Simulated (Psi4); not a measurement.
**SVWN5/cc-pVTZ run of BOF (fluoro(oxo)borane)**

What is the vertical singlet–triplet gap of BOF (fluoro(oxo)borane) at SVWN5/cc-pVTZ? Input form: a Python script.

The calculation is run with Psi4 1.11.

5 further runs of the same task are left out: 5 that didn't finish.

## 1. Starting point

BOF has 3 atoms, charge 0, and is taken as a singlet. SMILES: `O=BF`. The coordinates come from a PBE0-D4/def2-TZVP relaxation.

Bond lengths: O1–B2 1.206 Å, B2–F3 1.282 Å. Angles: O1–B2–F3 180.0°.

## 2. Energy and gradient at SVWN5/cc-pVTZ

The input, job.py:

```python
import psi4

psi4.set_memory(1600000000)
psi4.set_num_threads(1)
psi4.set_output_file('run.log', False)

m = psi4.geometry("""
0 1
O      0.983100    -0.565100     0.479900
B      0.020300    -0.011600     0.009900
F     -1.003400     0.576800    -0.489800
units angstrom
symmetry c1
""")

psi4.set_options({
    'basis': 'cc-pVTZ',
    'puream': True,
    'e_convergence': 1e-09,
    'd_convergence': 1e-08,
    'scf_type': 'pk',
    'dft_radial_points': 99,
    'dft_spherical_points': 590,
})

e_tot, wfn = psi4.gradient('scf', dft_functional={"name": "SVWN5", "x_functionals": {"LDA_X": {}}, "c_functionals": {"LDA_C_VWN": {}}}, molecule=m, return_wfn=True)
psi4.oeprop(wfn, 'QUADRUPOLE', 'MULLIKEN_CHARGES', 'WIBERG_LOWDIN_INDICES', title='SCF')
print('gradient / Eh bohr^-1')
print(e_tot.np.round(6))
print(f'energy = {wfn.energy():.10f} Eh')
```

Run with:

```sh
$ python job.py
```

run.log:

```text
[...]
  Running in c1 symmetry.
[...]
  Nuclear repulsion =   51.438950129702292
[...]
  Multiplicity = 1
[...]
  Nalpha       = 11
  Nbeta        = 11
[...]
    Number of basis functions: 90
[...]
   @RKS iter   1:  -198.38875956711411   -2.70839e-01   9.62181e-03 ADIIS/DIIS
[...]
   @RKS iter  11:  -198.65005096136164   -2.33058e-12   3.24789e-09 DIIS
[...]
    Orbital Energies [Eh]
    ---------------------
    Doubly Occupied:
       1A    -24.181265     2A    -18.617999     3A     -6.523613
       4A     -1.186566     5A     -0.908594     6A     -0.557793
       7A     -0.477844     8A     -0.477844     9A     -0.379108
      10A     -0.325006    11A     -0.325006
[...]
  @RKS Final Energy:  -198.65005096136164
   => Energetics <=
    Nuclear Repulsion Energy =             51.4389501297022917
    One-Electron Energy =                -377.5045715793212366
    Two-Electron Energy =                 149.0439497575962378
    DFT Exchange-Correlation Energy =     -21.6283792693389216
    Empirical Dispersion Energy =           0.0000000000000000
    VV10 Nonlocal Energy =                  0.0000000000000000
    Total Energy =                       -198.6500509613616430
[...]
  -Total Gradient:
     Atom            X                  Y                   Z
    ------   -----------------  -----------------  -----------------
       1       -0.000003440973     0.000000185151    -0.010550046871
       2        0.000006662302    -0.000000358484     0.010302016677
       3       -0.000003218583     0.000000173185     0.000249976764
[...]
 Multipole Moments:
 ------------------------------------------------------------------------------------
     Multipole            Electronic (a.u.)      Nuclear  (a.u.)        Total (a.u.)
 ------------------------------------------------------------------------------------
 L = 1.  Multiply by 2.5417464519 to convert [e a0] to [Debye]
 Dipole X            :          0.0000132            0.0000155            0.0000288
 Dipole Y            :         -0.0000007           -0.0000008           -0.0000015
 Dipole Z            :         -1.8000769            1.0067641           -0.7933129
 Magnitude           :                                                    0.7933129
 L = 2.  Multiply by 1.3450342976 to convert [e a0^2] to [Debye ang]
 Quadrupole XX       :        -10.7062956            0.0000002          -10.7062954
 Quadrupole XY       :          0.0000000           -0.0000000            0.0000000
[...]
  Mulliken Charges: (a.u.)
   Center  Symbol    Alpha    Beta     Spin     Total
       1     O     4.07803  4.07803  0.00000 -0.15607
       2     B     2.37000  2.37000  0.00000  0.26000
       3     F     4.55197  4.55197  0.00000 -0.10393
   Total alpha = 11.00000, Total beta = 11.00000, Total charge = -0.00000
  Wiberg Bond Indices using Orthogonal Lowdin Orbitals:
[...]
```

The script printed:

```text
gradient / Eh bohr^-1
[[-3.0000e-06  0.0000e+00 -1.0550e-02]
 [ 7.0000e-06 -0.0000e+00  1.0302e-02]
 [-3.0000e-06  0.0000e+00  2.5000e-04]]
energy = -198.6500509614 Eh
```

Run time: 11 s. Hardware: 1 thread of Intel Xeon Platinum 8223CL at 3.00GHz (Skylake/Cascade Lake), shared host; peak memory 0.45 GiB.

## 3. The triplet

The input, run.py:

```python
import psi4

psi4.set_memory('1600 MB')
psi4.set_num_threads(1)
psi4.set_output_file('run.log', False)

m = psi4.geometry("""
0 3
O      0.983100    -0.565100     0.479900
B      0.020300    -0.011600     0.009900
F     -1.003400     0.576800    -0.489800
symmetry c1
no_reorient
no_com
""")

options = {'basis': 'cc-pVTZ', 'reference': 'uks', 'puream': True, 'e_convergence': 1e-09, 'd_convergence': 1e-08, 'scf_type': 'pk', 'dft_radial_points': 99, 'dft_spherical_points': 590, 'maxiter': 100}
psi4.set_options(options)

e_tot, wfn = psi4.gradient("scf", dft_functional={"name": "SVWN5", "x_functionals": {"LDA_X": {}}, "c_functionals": {"LDA_C_VWN": {}}}, return_wfn=True)
psi4.oeprop(wfn, "WIBERG_LOWDIN_INDICES", "QUADRUPOLE", "DIPOLE", title="SCF")
print('gradient / Eh bohr^-1')
print(e_tot.np.round(6))
print(f'energy = {wfn.energy():.10f} Eh')
```

Run with:

```sh
$ python run.py
```

run.log, cut to the lines that bear on the results:

```text
[...]
  Running in c1 symmetry.
[...]
  Nuclear repulsion =   51.438950129702292
[...]
  Multiplicity = 3
[...]
  Nalpha       = 12
  Nbeta        = 10
[...]
    Number of basis functions: 90
[...]
   @UKS iter   1:  -198.16340428622857   -4.54841e-02   7.59667e-03 ADIIS/DIIS
[...]
   @UKS iter  16:  -198.35590631243070   -5.11591e-13   3.23008e-09 DIIS
[...]
   @S^2 Observed:                2.000978625E+00
[...]
  @UKS Final Energy:  -198.35590631243070
   => Energetics <=
    Nuclear Repulsion Energy =             51.4389501297022917
    One-Electron Energy =                -375.8801699651833701
    Two-Electron Energy =                 147.6016523920210659
    DFT Exchange-Correlation Energy =     -21.5163388689706920
    Empirical Dispersion Energy =           0.0000000000000000
    VV10 Nonlocal Energy =                  0.0000000000000000
    Total Energy =                       -198.3559063124307045
[...]
  -Total Gradient:
     Atom            X                  Y                   Z
    ------   -----------------  -----------------  -----------------
       1       -0.140803341807     0.080976644383    -0.068742783920
       2        0.105391355176    -0.060651593680     0.051464881010
       3        0.035413493128    -0.020325913290     0.017278637406
[...]
 Multipole Moments:
 ------------------------------------------------------------------------------------
     Multipole            Electronic (a.u.)      Nuclear  (a.u.)        Total (a.u.)
 ------------------------------------------------------------------------------------
 L = 1.  Multiply by 2.5417464519 to convert [e a0] to [Debye]
 Dipole X            :          2.0484002           -2.0112355            0.0371647
 Dipole Y            :         -1.1789625            1.1572683           -0.0216943
 Dipole Z            :          0.9999437           -0.9817127            0.0182309
 Magnitude           :                                                    0.0467357
 L = 2.  Multiply by 1.3450342976 to convert [e a0^2] to [Debye ang]
 Quadrupole XX       :        -72.9104697           59.9769243          -12.9335454
 Quadrupole XY       :         34.3325808          -34.4765810           -0.1440002
[...]
```

On the terminal:

```text
gradient / Eh bohr^-1
[[-0.140803  0.080977 -0.068743]
 [ 0.105391 -0.060652  0.051465]
 [ 0.035413 -0.020326  0.017279]]
energy = -198.3559063124 Eh
```

Run time: 17 s. Hardware: 1 thread of Intel Xeon Platinum 8223CL at 3.00GHz (Skylake/Cascade Lake), shared host; peak memory 0.46 GiB.

## 4. Summary of results

Level: SVWN5/cc-pVTZ.

| quantity | value |
| --- | --- |
| singlet: total energy | -198.65005 Eh |
| singlet: dipole moment | 2.02 D |
| singlet: HOMO energy | -8.84 eV |
| singlet: LUMO energy | -1.21 eV |
| singlet: HOMO–LUMO gap | 7.64 eV |
| singlet: largest force on an atom | 0.543 eV/Å |
| triplet: total energy | -198.35591 Eh |
| triplet: dipole moment | 0.12 D |
| triplet: HOMO energy (highest over α and β) | -2.48 eV |
| triplet: ⟨S²⟩ | 2.001 |
| triplet: largest force on an atom | 9.070 eV/Å |
| vertical energy of the triplet above the singlet | 8.004 eV |

At this shape the triplet lies 8.00 eV (772 kJ/mol) above the singlet. The largest force (singlet) is 0.54 eV/Å: the shape isn't a stationary point for this species at this level. Mulliken charges (singlet) run from -0.16 on O1 to +0.26 on B2; they depend strongly on the basis.
